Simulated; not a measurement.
in.yaml

```yaml
crystal:
  periodic: [false, false, false]
  atoms:
    - {symbol: B, position_ang: [0.000000, 0.000000, 0.000000]}
    - {symbol: Al, position_ang: [0.000000, 0.000000, 4.523000]}
basis:
  gaussian: {orbitals: cc-pVDZ}
correlation: {method: fic_mrcisd_q, electrons: outside_noble_gas, active_space: {window: {electrons: 6, orbitals: 8}, shells: [{species: Al, l: s, shell: 3}, {species: Al, l: p, shell: 3}, {species: B, l: s, shell: 2}, {species: B, l: p, shell: 2}]}}
```

```sh
$ dft run in.yaml --threads 1 --pin off --events-out ev --progress --plain --max-ram 2393MiB
```

(1) Roughly how long does this take on 1 thread of Arm Neoverse V1, shared host, and how much host memory?

```
553 factors; integrals over basis functions are off by at most 1.1e-7 eV
mean field evaluation 1: about -7246.9352 eV, gradient 3.6e0 eV
mean field evaluation 2: about -7246.9344 eV, gradient 3.6e0 eV
mean field evaluation 4: about -7247.1075 eV, gradient 7.0e-1 eV
mean field evaluation 8: about -7247.1147 eV, gradient 4.9e-4 eV
mean field evaluation 16: about -7246.4421 eV, gradient 4.3e0 eV
mean field evaluation 32: about -7231.0375 eV, gradient 7.2e0 eV
mean field evaluation 64: about -7247.1145 eV, gradient 1.6e-1 eV
mean field -7247.11466180 eV, -266.3265515504 hartree, gradient 3.2e-6 eV, S^2 0.000000; 7 other end points of the search recorded, 0 dependent functions left out; unrestricted orbitals would lower it
reference -7247.11466180 eV, -266.3265515504 hartree; 9, 9 occupied and 23, 23 virtual orbitals, 553 factors
state -7250.59052627 eV, -266.4542872137 hartree
contracted CI cycle   1: correlation 0.00000000 eV, 0.0000000000 hartree, residual 6.58e0 eV
contracted CI cycle   2: correlation -1.42784780 eV, -0.0524724389 hartree, residual 1.44e0 eV
contracted CI cycle   3: correlation -1.48824310 eV, -0.0546919251 hartree, residual 2.25e-1 eV
contracted CI cycle   4: correlation -1.48990311 eV, -0.0547529293 hartree, residual 7.11e-2 eV
contracted CI cycle   5: correlation -1.49004023 eV, -0.0547579684 hartree, residual 1.73e-2 eV
contracted CI cycle   6: correlation -1.49004959 eV, -0.0547583125 hartree, residual 4.78e-3 eV
contracted CI cycle   7: correlation -1.49005022 eV, -0.0547583355 hartree, residual 1.59e-3 eV
contracted CI cycle   8: correlation -1.49005028 eV, -0.0547583378 hartree, residual 4.26e-4 eV
state -7250.59052627 eV, -266.4542872137 hartree; corrected -7252.16505570 eV, -266.5121501031 hartree
Total energy: -7252.16505570 eV, -266.5121501031 hartree
Checks for a lower state left out: starts, orbital_swaps
```

Results:

(1) 3.9 s wall and 0.19 GiB.
